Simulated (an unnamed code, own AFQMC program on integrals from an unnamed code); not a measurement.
AFQMC on a folder of integrals that the unnamed code wrote.

```yaml
crystal:
  periodic: [false, false, false]
  atoms:
    - {symbol: C, position_ang: [-0.553708, 1.026286, -0.592193]}
    - {symbol: N, position_ang: [0.236359, -0.154599, -0.348255]}
    - {symbol: C, position_ang: [0.947600, -0.060016, 0.902315]}
    - {symbol: N, position_ang: [-0.667007, -1.278659, -0.257285]}
    - {symbol: H, position_ang: [-1.054924, 0.949120, -1.571208]}
    - {symbol: H, position_ang: [-1.335005, 1.190965, 0.181510]}
    - {symbol: H, position_ang: [0.106599, 1.904853, -0.628011]}
    - {symbol: H, position_ang: [1.619670, 0.809919, 0.873719]}
    - {symbol: H, position_ang: [1.572709, -0.956167, 1.049255]}
    - {symbol: H, position_ang: [0.270048, 0.033183, 1.778803]}
    - {symbol: H, position_ang: [-1.080447, -1.363337, -1.189179]}
    - {symbol: H, position_ang: [-0.061884, -2.101547, -0.199453]}
basis:
  gaussian: {orbitals: def2-TZVP}
total_charge: 1
magnetization: {spin_polarized: true, initial_magnetization: 1}
correlation: {method: ccsd_t, electrons: outside_noble_gas, hamiltonian_folder: ham}
```

```sh
$ dft run in.yaml --threads 1 --pin off --events-out ev --progress --plain --max-ram 16896MiB --backend cuda --devices 0, --max-vram 18GiB
```

afqmc runs on the folder ham with

```
--method phaseless --trial cisd --walkers 300 --populations 10 --least-time 60 --time-step 0.005 --steps-per-block 50 --equilibration-blocks 28 --max-blocks 4000 --target-error 0.0003 --factor-cut 1e-05 --start spin_pure --seed 258 --release-times 0.21,0.42,0.63,0.9 --release-step 0.03 --release-every 5 --taylor-order 6
```

Times are imaginary, in 1/Eh. The walk had a cap of 442 s. With eight or more populations the least sampling time is a fifth of least-time, and the error comes from their spread.

Log:

```
orbitals 168  electrons 13 12  factors 1197 of 1197
reference energy -189.04660347 Eh
CCSD correlation -0.77457252 Eh in 15 cycles, weight of the determinant in the CISD state 0.7767
energy of the start -189.818876 Eh
 block  time / (1/Eh)  mean weight  energy / Eh
     1     0.250  1.0000  -189.796602
     2     0.500  1.0013  -189.815885
     3     0.750  0.9991  -189.825892
     4     1.000  0.9982  -189.835730
     5     1.250  0.9998  -189.853881
    10     2.500  0.9994  -189.856144
    31     7.750  0.9983  -189.854908
    51    12.750  0.9999  -189.839120
    56    14.000  0.9999  -189.861500
    81    20.250  1.0025  -189.849643
   106    26.500  1.0005  -189.868854
   131    32.750  0.9991  -189.860072
   156    39.000  1.0013  -189.859618
   181    45.250  1.0030  -189.858383
   206    51.500  0.9974  -189.853562
   231    57.750  1.0006  -189.849234
   236    59.000  1.0001  -189.854114
error from the spread of 10 populations
released: time / (1/Eh)  energy / Eh  error  mean overlap
  0.21  -189.855182  0.000798  0.9881
  0.42  -189.856100  0.001129  0.9688
  0.63  -189.855533  0.001120  0.9639
  0.90  -189.854808  0.001031  0.9586
energy -189.852110 +/- 0.000803 Eh
(rows thinned)
```

The run passed its tests (sampling time, drift between the halves within three errors, error under three times the target), which doesn't prove that it has relaxed, ending at its cap on processor time.

Against this walk (error 21.9 meV) on the same determinant: CCSD(T) 9.4 meV higher (within the noise). The error is statistical and leaves out the bias of the constraint. None of these is a sure reference here. Released to 0.90 1/Eh the energy lies 73 ± 36 meV (both errors) below the phaseless value, which shows part or all of the bias of the constraint, and CCSD(T) lies 82.8 meV above the released value.

Cautions: constraint bias not in the error; error above the target (21.9 against 8.2 meV).

The walk took 7.4 min on 1 × NVIDIA H100 80GB HBM3 with 2 threads of AMD EPYC 7R13 Processor (Zen 3) (shared host) (the card was shared). The log's last line is the phaseless energy.
